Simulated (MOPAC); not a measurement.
**C3H3O (SMILES C#CC[O]): PM6-D3**

Aim: the vertical ionisation energy of C3H3O at PM6-D3, from 2 runs. 

The calculation is run with MOPAC 23.2.5.

14 further runs of the same task are left out: 1 that didn't finish, 13 set aside as unsound or not needed.

## 1. The molecule

C3H3O: 7 atoms, total charge 0, spin state doublet. As SMILES, `C#CC[O]`. The shape was relaxed beforehand at PM6-D3.

Bond lengths: C1–C2 1.204 Å, C2–C3 1.451 Å, C3–O4 1.364 Å, C1–H5 1.034 Å, C3–H6 1.127 Å, C3–H7 1.127 Å. Angles: C1–C2–C3 179.3°, C2–C3–O4 114.4°, C2–C1–H5 180.0°, C2–C3–H6 111.6°, C2–C3–H7 111.5°, O4–C3–H6 106.8°, O4–C3–H7 106.8°, H6–C3–H7 105.2°.

## 2. The harmonic vibrations at PM6-D3

Input file job.mop:

```
UHF CHARGE=0 THERMO(200,600,200) FORCE PM6-D3 AUX(PRECISION=6) THREADS=1
C3H3O
C#CC[O]
C -1.221025 1 0.825287 1 -0.882757 1
C -0.353324 1 0.259659 1 -0.269172 1
C 0.681383 1 -0.435042 1 0.473613 1
O 0.307300 1 -1.656359 1 0.951515 1
H -1.965793 1 1.311842 1 -1.409795 1
H 1.602518 1 -0.599280 1 -0.154325 1
H 1.030991 1 0.168127 1 1.358894 1
```

On the command line:

```
$ mopac job.mop
```

job.out:

```text
MOPAC v23.2.5
PM6-D3 CALCULATION RESULTS
[...]
           Empirical Formula: C3 H3 O  =     7 atoms
      MOLECULAR POINT GROUP   :   Cs
[...]
 DIPOLE           X         Y         Z       TOTAL
 POINT-CHG.    -0.051    -2.351    -0.100     2.353
 HYBRID        -0.078     0.172     0.007     0.189
 SUM           -0.129    -2.178    -0.093     2.184
          GRADIENT NORM =   0.04665
[...]
          ZERO POINT ENERGY      27.926 KCAL/MOL
[...]
 FREQUENCY           227.90         C 2 -- C 3         +24.0% (182.0%)      0.3%
[...]
 FREQUENCY           338.58         C 1 -- C 2         +34.8% (119.0%)      0.0%
[...]
 FREQUENCY          2381.87         C 1 -- C 2         +57.2% ( 92.0%)    100.0%
[...]
 FREQUENCY          2570.18         C 3 -- H 7         +49.4% ( 72.3%)     98.6%
[...]
 FREQUENCY          2655.36         C 3 -- H 7         +49.0% ( 68.6%)     97.2%
[...]
 FREQUENCY          2884.57         C 1 -- H 5         +84.0% ( 96.4%)    100.0%
[...]
   TEMP. (K)   PARTITION FUNCTION   H.O.F.    ENTHALPY  HEAT CAPACITY ENTROPY
                                   KCAL/MOL   CAL/MOLE    CAL/K/MOL  CAL/K/MOL
 298.00  VIB.     0.2204D+01                   916.1517     7.9700     4.6452
         ROT.     0.2986D+05                   888.2803     2.9808    23.4575
         INT.     0.6583D+05                  1804.4320    10.9508    28.1027
         TRA.     0.3949D+27                  1480.4672     4.9680    37.9368
         TOT.                       58.380    3284.8992    15.9188    66.0395
 200.00  VIB.     0.1404D+01                   311.5141     4.3917     2.2323
         ROT.     0.1642D+05                   596.1613     2.9808    22.2689
[...]
           FORCE CONSTANT IN CARTESIAN COORDINATES (Millidynes/A)
    ATOM   CHEMICAL       X               Y               Z
   NUMBER   SYMBOL  FORCE CONSTANT  FORCE CONSTANT  FORCE CONSTANT
      1       C       23.520411        1.051462        1.030807
      2       C       25.759134        1.542198        1.315163
      3       C        8.230316        5.993217        4.376481
      4       O        1.740255        5.462466        0.247949
      5       H        4.410644        0.348064        0.343062
      6       H        1.092895        1.459748        2.365563
      7       H        1.091849        1.230575        2.595782
[...]
 * JOB ENDED NORMALLY *
[...]
```

It took 0.16 s on 1 thread of Arm Neoverse V2, shared host.

## 3. The singlet cation: the energy at PM6-D3

Input file job.mop:

```
PM6-D3 1SCF DISP CHARGE=1 THREADS=1 AUX(PRECISION=6)
C3H3O charge 1

C     -1.221025 1     0.825287 1    -0.882757 1
C     -0.353324 1     0.259659 1    -0.269172 1
C      0.681383 1    -0.435042 1     0.473613 1
O      0.307300 1    -1.656359 1     0.951515 1
H     -1.965793 1     1.311842 1    -1.409795 1
H      1.602518 1    -0.599280 1    -0.154325 1
H      1.030991 1     0.168127 1     1.358894 1
```

On the command line:

```
$ mopac job.mop
```

job.out:

```text
MOPAC v23.2.5
PM6-D3 CALCULATION RESULTS
[...]
           Empirical Formula: C3 H3 O  =     7 atoms
      MOLECULAR POINT GROUP   :   Cs
[...]
     SCF FIELD WAS ACHIEVED
[...]
     *    WARNING - An energy term is incorrect or missing!
     *    FINAL HEAT OF FORMATION     =    325.38450 KCAL/MOL
     *    SUM OF CONTRIBUTIONS TO HoF =    313.38450 KCAL/MOL
     *                     DIFFERENCE =     12.00000 KCAL/MOL
          TOTAL ENERGY            =       -684.44968 EV
          ELECTRONIC ENERGY       =      -1836.98710 EV
          CORE-CORE REPULSION     =       1152.53743 EV
          COSMO AREA              =         96.05 SQUARE ANGSTROMS
          COSMO VOLUME            =         77.30 CUBIC ANGSTROMS
          IONIZATION POTENTIAL    =         16.957657 EV
          HOMO LUMO ENERGIES (EV) =        -16.958-10.510
          NO. OF FILLED LEVELS    =         10
          MOLECULAR WEIGHT        =         55.0561         POINT GROUP:  Cs
[...]
                             CARTESIAN COORDINATES
   1    C       -1.221025000     0.825287000    -0.882757000
   2    C       -0.353324000     0.259659000    -0.269172000
   3    C        0.681383000    -0.435042000     0.473613000
   4    O        0.307300000    -1.656359000     0.951515000
   5    H       -1.965793000     1.311842000    -1.409795000
   6    H        1.602518000    -0.599280000    -0.154325000
   7    H        1.030991000     0.168127000     1.358894000
           Empirical Formula: C3 H3 O  =     7 atoms
      MOLECULAR POINT GROUP   :   Cs
[...]
              NET ATOMIC CHARGES AND DIPOLE CONTRIBUTIONS
  ATOM NO.   TYPE          CHARGE      No. of ELECS.   s-Pop       p-Pop
    1          C           0.219618        3.7804     1.17852     2.60186
    2          C          -0.296952        4.2970     1.11263     3.18432
    3          C           0.027945        3.9721     1.10910     2.86296
    4          O           0.083420        5.9166     1.93696     3.97962
    5          H           0.229523        0.7705     0.77048
    6          H           0.368234        0.6318     0.63177
    7          H           0.368213        0.6318     0.63179
 DIPOLE           X         Y         Z       TOTAL
 POINT-CHG.     2.369     2.015    -0.126     3.113
 HYBRID        -0.035    -0.177     0.076     0.196
 SUM            2.334     1.838    -0.049     2.971
[...]
 * JOB ENDED NORMALLY *
[...]
```

Run time: 0.04 s. Hardware: 1 thread of Arm Neoverse V2, shared host.

## 4. Results

At PM6-D3:

| quantity | value |
| --- | --- |
| run 2, PM6-D3: heat of formation | 58.4 kcal/mol |
| run 2, PM6-D3: lowest harmonic wavenumber | 228 cm⁻¹ |
| run 2, PM6-D3: highest harmonic wavenumber | 2885 cm⁻¹ |
| run 2, PM6-D3: zero-point energy | 116.8 kJ/mol |
| singlet cation: total energy | -25.15306 Eh |
| singlet cation: HOMO energy | -16.96 eV |
| singlet cation: LUMO energy | -10.51 eV |
| singlet cation: HOMO–LUMO gap | 6.45 eV |
| singlet cation: dispersion energy | -2.49 kJ/mol |
| singlet cation: heat of formation | 325.4 kcal/mol |
| vertical ionisation energy (to the singlet cation) | 11.578 eV |

In words: The vertical ionisation energy comes to 11.58 eV (1117 kJ/mol). Only the singlet of the ionised species was computed; a triplet could lie lower. All 15 modes (run 2, PM6-D3) are real, so the shape is a minimum at this level.
